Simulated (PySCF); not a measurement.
Checking a proposed structure

A compound C5H6 gives the data below (simulated from a calculation) and was assigned the structure `C=CC1C=C1`.

$^{13}$C{$^{1}$H} NMR (computed): δ 133.5 (CH2), 132.2 (CH), 123.4 (C), 113.4 (CH), 7.7 (CH2).

$^{1}$H NMR (400 MHz, computed): δ 7.06 (quint, J = 1.2 Hz, 1H), 6.89 (dd, J = 18.2, 11.3 Hz, 1H), 5.99 (ddq, J = 11.3, 2.2, 1.2 Hz, 1H), 5.85 (ddq, J = 18.2, 2.2, 1.1 Hz, 1H), 1.23 (q, J = 1.1 Hz, 2H).

Computational details: geometry from PBE0-D3(BJ)/def2-SVP, J: B3LYP/pcJ-1 (without the spin–dipole term), PBE0/pcSseg-1 with gauge-including orbitals, in PySCF 2.14.0 with density-fitted response routines (isolated molecule, non-relativistic, one conformer, equivalent nuclei averaged).

References, each an isolated molecule treated in the same way: TMS for $^{1}$H, $^{13}$C.

(1) Compare with the shifts computed for the proposed structure, pairing carbons in order of shift.

(2) Which isomer fits?

## Answers

(1) Mapped SMILES: `[CH2:1]=[CH:2][CH:3]1[CH:4]=[CH:5]1`. Hydrogens are named by the atom that carries them.

```json
{"atom": "C2", "computed for proposal": "156.6", "given list": "133.5", "difference": "+23.1"}
{"atom": "C4", "computed for proposal": "123.5", "given list": "132.2", "difference": "-8.7"}
{"atom": "C5", "computed for proposal": "123.5", "given list": "123.4", "difference": "+0.1"}
{"atom": "C1", "computed for proposal": "119.1", "given list": "113.4", "difference": "+5.7"}
{"atom": "C3", "computed for proposal": "25.1", "given list": "7.7", "difference": "+17.4"}
```

The rms difference is 13.7 ppm and the largest +23.1 ppm at C2 (alkene CH). The proposal also would give 4 carbon signals, not 5. The carbon types in order of shift don't match either: CH, CH, CH, CH2, CH for the proposal against CH2, CH, C, CH, CH2 in the data. The proposal doesn't fit.

(2) SMILES C=CC1=CC1.

- Carbon types of the structure: 1 × C, 2 × CH, 2 × CH2, which accounts for all hydrogens.
- δC 133.5: terminal =CH2 carbon; the olefinic region.
- δC 132.2, 113.4: alkene CH; as expected for a trigonal carbon in a double bond.
- δC 123.4: fully substituted alkene carbon; as expected for a trigonal carbon in a double bond.
- δH 1.23: hydrogen on a three-membered-ring carbon; cyclopropane-type protons are shielded by the ring.
- The protons at 5.85 and 6.89 share a coupling of 18.2 Hz (vicinal, trans across C=C).
- The protons at 5.99 and 6.89 share a coupling of 11.3 Hz (vicinal, cis across C=C).

Other isomers checked: C=CC#CC (rms 17.9 ppm); CC=C1C=C1 (rms 18.2 ppm).

The shifts were computed for this structure.

Multiplet labels drop couplings under 1 Hz and merge nearly equal ones. Unscaled 3J(H,H) at this level run about 10 % above measured values. Shifts are as computed. Against solution values, carbons near 30 ppm lie about +2 ppm off and those near 130 ppm about +5 ppm. Of 1211 compounds with measured shifts, 218 miss one by over three times the rms of a fit or turn the order of signals round; such compounds aren't used in these exercises.

Wall time of the runs with 11 atoms in the input: PBE0/pcSseg-1 NMR shielding (4 runs), 6.8 to 20 s each; B3LYP/pcJ-1 indirect spin-spin coupling, 32 s. They ran on one thread (processor not recorded). The times give a sense of scale, and aren't a controlled comparison.
